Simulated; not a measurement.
A nudged elastic band was laid between two geometries of C₃H₅Cl₂N (11 atoms, charge 0, multiplicity 1).

All numbers below come from RKS PBE/STO-3G.

```
movable images  : 7
climbing image  : yes
spring          : 5.0 eV/Å²
optimiser       : quadratic models (default)
start path      : IDPP
force threshold : 0.05 eV/Å
iteration limit : 48
end points      : relaxed
```

First end point:

```xyz
11
Properties=species:S:1:pos:R:3
C 0.744 -1.855 -0.061
N -0.382 -0.819 -0.045
C 0.080 0.421 0.020
C -0.962 1.547 0.046
Cl -0.731 2.658 -1.426
Cl -0.815 2.509 1.629
H 0.627 -2.460 -0.985
H 1.766 -1.419 -0.025
H 0.592 -2.527 0.810
H 1.149 0.743 0.060
H -2.003 1.144 -0.002
```

Last end point:

```xyz
11
Properties=species:S:1:pos:R:3
C -0.077 -1.681 -0.049
N 1.052 -0.773 -0.570
C 0.854 0.526 -0.398
C -0.343 1.260 0.250
Cl -1.154 2.360 -1.011
Cl 0.249 2.234 1.718
H 0.223 -2.726 -0.264
H -0.215 -1.569 1.047
H -1.037 -1.474 -0.568
H 1.653 1.208 -0.765
H -1.139 0.578 0.628
```

Which bonds break or form, and what moves?

No bond is made or broken. The dihedral C1–N2–C3–C4 changes from -180 to 0° by way of a nearly straight angle C1–N2–C3 (up to 179°), not by a turn about the bond.

Give the energies along the band, and the barrier.

It converged. The highest image is number 4 of 0 to 8, 33.1 kcal/mol above the first end and 29.7 kcal/mol above the last; the last end lies 3.4 kcal/mol above the first. A vibrational analysis at the climbing image gives one clearly imaginary mode, 411i cm⁻¹: a first-order saddle point. Limits of this set-up: minimal basis.

| image | path coordinate (Å) | energy (kcal/mol) | angle C1–N2–C3 (°) |
| --- | --- | --- | --- |
| 0 | 0.00 | 0.0 | 112 |
| 1 | 1.09 | 1.0 | 112 |
| 2 | 2.18 | 1.5 | 109 |
| 3 | 3.26 | 7.2 | 126 |
| 4 | 4.35 | 33.1 | 179 |
| 5 | 5.08 | 15.5 | 135 |
| 6 | 5.82 | 5.7 | 122 |
| 7 | 6.55 | 3.5 | 116 |
| 8 | 7.28 | 3.4 | 115 |

What is the geometry of the highest image?


```xyz
11
Properties=species:S:1:pos:R:3
C 0.560 -1.978 -0.122
N 0.455 -0.551 -0.238
C 0.362 0.697 -0.360
C -0.804 1.525 0.338
Cl -1.763 2.481 -0.935
Cl -0.092 2.659 1.632
H 1.000 -2.447 -1.039
H 1.245 -2.195 0.731
H -0.422 -2.473 0.094
H 1.056 1.367 -0.944
H -1.531 0.857 0.862
```

What are the harmonic wavenumbers there?

411i, 36, 57, 213, 215, 230, 288, 359, 758, 767, 892, 950, 1012, 1158, 1175, 1229, 1242, 1459, 1521, 1570, 1629, 2032, 3144, 3161, 3278, 3294, 3333 cm⁻¹.

The band took 13 iterations and roughly 4 core-minutes.

Time of the run: 3.8 min on 1 thread of Arm Neoverse V2, on a shared host, peak memory 0.1 GiB.
